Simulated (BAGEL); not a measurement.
# C3H4ClF (SMILES C/C(F)=C\Cl): HF/STO-3G (density fitting with qzvpp-jkfit)

Aim: the energy change on altering one bond length of C3H4ClF at HF/STO-3G (density fitting with qzvpp-jkfit), from 2 runs. 

Program for the calculation: BAGEL 1.2.2.

### 1 The structure to begin with

C3H4ClF: 9 atoms, total charge 0, spin state singlet. As SMILES, `C/C(F)=C\Cl`. The coordinates come from a GFN2-xTB relaxation.

Bond lengths: C1–C2 1.488 Å, C2–F3 1.352 Å, C2–C4 1.326 Å, C4–Cl5 1.714 Å, C1–H6 1.089 Å, C1–H7 1.086 Å, C1–H8 1.089 Å, C4–H9 1.077 Å. Some angles: C1–C2–F3 114.8°, C1–C2–C4 127.8°, F3–C2–C4 117.4°, C2–C4–Cl5 121.1°, C2–C1–H6 110.3°, C2–C1–H7 109.6°, C2–C1–H8 110.3°, C2–C4–H9 123.2°, Cl5–C4–H9 115.7°, H6–C1–H7 109.3°.

### 2 The energy at HF/STO-3G (density fitting with qzvpp-jkfit)

Input file hf.json:

```json
{ "bagel" : [

{
  "title" : "molecule",
  "basis" : "sto-3g",
  "df_basis" : "qzvpp-jkfit",
  "angstrom" : true,
  "geometry" : [
    { "atom" : "C", "xyz" : [   -0.140970,   -1.122640,   -0.219010 ] },
    { "atom" : "C", "xyz" : [    0.519750,    0.191320,    0.009940 ] },
    { "atom" : "F", "xyz" : [    1.869600,    0.167990,   -0.067980 ] },
    { "atom" : "C", "xyz" : [   -0.056480,    1.355560,    0.276800 ] },
    { "atom" : "Cl", "xyz" : [   -1.760720,    1.494330,    0.397310 ] },
    { "atom" : "H", "xyz" : [   -0.712410,   -1.417110,    0.659810 ] },
    { "atom" : "H", "xyz" : [    0.612040,   -1.877480,   -0.426680 ] },
    { "atom" : "H", "xyz" : [   -0.828690,   -1.058450,   -1.060600 ] },
    { "atom" : "H", "xyz" : [    0.497880,    2.266470,    0.430410 ] }
  ]
},
{
  "title" : "hf"
},
{
  "title" : "print",
  "file" : "orbitals.molden",
  "orbitals" : true
}

]}
```

Started as:

```bash
$ BAGEL_NUM_THREADS=1 BAGEL hf.json > hf.out
```

The log of the run:

```text
* using 1 threads per process

  ===============================================================
  ===============================================================

  *** Geometry ***

  { "atom" : "C", "xyz" : [     -0.266395,     -2.121482,     -0.413869 ] },
  { "atom" : "C", "xyz" : [      0.982185,      0.361542,      0.018784 ] },
  { "atom" : "F", "xyz" : [      3.533032,      0.317455,     -0.128464 ] },
  { "atom" : "C", "xyz" : [     -0.106732,      2.561637,      0.523076 ] },
  { "atom" : "Cl", "xyz" : [     -3.327279,      2.823874,      0.750807 ] },
  { "atom" : "H", "xyz" : [     -1.346260,     -2.677950,      1.246860 ] },
  { "atom" : "H", "xyz" : [      1.156588,     -3.547923,     -0.806308 ] },
  { "atom" : "H", "xyz" : [     -1.565997,     -2.000181,     -2.004244 ] },
  { "atom" : "H", "xyz" : [      0.940857,      4.283008,      0.813357 ] },

  Number of auxiliary basis functions:      502

  Since a DF basis is specified, we compute 2- and 3-index integrals:
    o Being stored without compression. Storage requirement is 0.004 GB

  Number of basis functions:       33
  Number of electrons      :       48

    * METHOD: MOLECULE                             0.20

  *** RHF ***

  === Nuclear Repulsion ===
   211.7019076763

      * DIIS with orbital gradients will be used.

  === RHF iteration (sto-3g) ===
      0       -667.03716681          0.01395045           0.03
      1       -667.11310333          0.00380509           0.03
      2       -667.11870551          0.00096400           0.03
      3       -667.11930573          0.00017480           0.03
      4       -667.11932717          0.00003728           0.03
      5       -667.11932808          0.00001146           0.03
      6       -667.11932813          0.00000275           0.03
      7       -667.11932814          0.00000091           0.03
      8       -667.11932814          0.00000025           0.03
      9       -667.11932814          0.00000007           0.03
     10       -667.11932814          0.00000002           0.03
     11       -667.11932814          0.00000001           0.03
    * SCF iteration converged.

    * Permanent dipole moment:
           (   -0.401996,     0.393572,     0.101264) a.u.

    * METHOD: HF                                   0.43

    * METHOD: PRINT                                0.00

  ===============================================================
```

Run time: 0.77 s. Hardware: 1 thread of Arm Neoverse V1, shared host.

### 3 The distorted shape, same level

Input file calc.json:

```json
{ "bagel": [

{
  "title": "molecule",
  "basis": "sto-3g",
  "df_basis": "qzvpp-jkfit",
  "angstrom": true,
  "geometry": [
    { "atom": "C", "xyz": [      -0.743346,      -0.518800,      -0.052883 ] },
    { "atom": "C", "xyz": [      -0.082626,       0.795160,       0.176067 ] },
    { "atom": "F", "xyz": [       1.267224,       0.771830,       0.098147 ] },
    { "atom": "C", "xyz": [      -0.658856,       1.959400,       0.442927 ] },
    { "atom": "Cl", "xyz": [      -2.363096,       2.098170,       0.563437 ] },
    { "atom": "H", "xyz": [      -1.314786,      -0.813270,       0.825937 ] },
    { "atom": "H", "xyz": [       0.612040,      -1.877480,      -0.426680 ] },
    { "atom": "H", "xyz": [      -1.431066,      -0.454610,      -0.894473 ] },
    { "atom": "H", "xyz": [      -0.104496,       2.870310,       0.596537 ] }
  ]
},

{ "title": "hf", "charge": 0 },

{ "title": "print", "file": "orbitals.molden", "orbitals": true }

]}
```

Started as:

```bash
$ BAGEL_NUM_THREADS=1 BAGEL calc.json > calc.out
```

The log of the run:

```text
* using 1 threads per process

  ===============================================================
  ===============================================================

  *** Geometry ***

  { "atom" : "C", "xyz" : [     -1.404720,     -0.980390,     -0.099934 ] },
  { "atom" : "C", "xyz" : [     -0.156141,      1.502635,      0.332718 ] },
  { "atom" : "F", "xyz" : [      2.394706,      1.458547,      0.185471 ] },
  { "atom" : "C", "xyz" : [     -1.245057,      3.702729,      0.837011 ] },
  { "atom" : "Cl", "xyz" : [     -4.465604,      3.964967,      1.064742 ] },
  { "atom" : "H", "xyz" : [     -2.484585,     -1.536858,      1.560795 ] },
  { "atom" : "H", "xyz" : [      1.156588,     -3.547923,     -0.806308 ] },
  { "atom" : "H", "xyz" : [     -2.704323,     -0.859088,     -1.690309 ] },
  { "atom" : "H", "xyz" : [     -0.197469,      5.424100,      1.127292 ] },

  Number of auxiliary basis functions:      502

  Since a DF basis is specified, we compute 2- and 3-index integrals:
    o Being stored without compression. Storage requirement is 0.004 GB

  Number of basis functions:       33
  Number of electrons      :       48

    * METHOD: MOLECULE                             0.21

  *** RHF ***

  === Nuclear Repulsion ===
   209.0464526658

      * DIIS with orbital gradients will be used.

  === RHF iteration (sto-3g) ===
      0       -666.78778396          0.01703062           0.03
      1       -666.88168423          0.00699176           0.03
      2       -666.89751644          0.00154519           0.03
      3       -666.89859685          0.00050235           0.03
      4       -666.89871118          0.00012101           0.03
      5       -666.89872009          0.00004724           0.03
      6       -666.89872105          0.00001603           0.03
      7       -666.89872120          0.00000216           0.03
      8       -666.89872120          0.00000080           0.03
      9       -666.89872120          0.00000031           0.03
     10       -666.89872120          0.00000009           0.03
     11       -666.89872120          0.00000003           0.03
     12       -666.89872120          0.00000001           0.03
    * SCF iteration converged.

    * Permanent dipole moment:
           (   -0.364037,     0.339475,     0.087302) a.u.

    * METHOD: HF                                   0.46

    * METHOD: PRINT                                0.00

  ===============================================================
```

Run time: 0.81 s. Hardware: 1 thread of Arm Neoverse V1, shared host.

### 4 Results

At HF/STO-3G (density fitting with qzvpp-jkfit):

| quantity | value |
| --- | --- |
| first shape: total energy | -667.11933 Eh |
| first shape: dipole moment | 1.45 D |
| first shape: HOMO energy | -8.04 eV |
| first shape: LUMO energy | 7.70 eV |
| first shape: HOMO–LUMO gap | 15.74 eV |
| distorted shape: total energy | -666.89872 Eh |
| distorted shape: dipole moment | 1.28 D |
| distorted shape: HOMO energy | -8.10 eV |
| distorted shape: LUMO energy | 4.93 eV |
| distorted shape: HOMO–LUMO gap | 13.02 eV |
| energy change with the C1–H7 bond stretched from 1.086 to 1.955 Å | 6.003 eV |

In words: With the C1–H7 bond stretched from 1.086 to 1.955 Å the energy rises by 6.00 eV (138 kcal/mol). The first shape isn't relaxed at this level, so the change isn't measured from a minimum. A restricted reference can't describe the breaking bond well at this length. The minimal basis adds a large error of its own.
